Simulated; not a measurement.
Job for the program: U-CCSD(T)/cc-pV(D+d)Z on ClHO (SMILES OCl), a point of a bond scan (R = 4.594 Å). Files ending in .json are basis or fitting sets from the Basis Set Exchange.

Input:
```yaml
crystal:
  periodic: [false, false, false]
  atoms:
    - {symbol: O, position_ang: [-1.01727942, 0.43040476, 0.00000000]}
    - {symbol: Cl, position_ang: [3.27024277, -1.21987847, 0.00000000]}
    - {symbol: H, position_ang: [-1.56352451, -0.36944682, 0.00000000]}
basis:
  gaussian:
    orbitals: cc-pV_D+d_Z.json
correlation: {method: ccsd_t, electrons: outside_noble_gas}
scf: {omitted_lower_state_checks: [cluster_reference]}
magnetization: {spin_polarized: true, initial_magnetization: 0}
```

What total energy does the run end on?

-535.1637 hartree (reference determinant -534.8657, T1 diagnostic 0.006). Its determinant has ⟨S²⟩ = 1.01, a mixture of spin states.

How many basis functions does it have, and what does it roughly cost on one machine?

42 functions; around 6 core-seconds (rough).
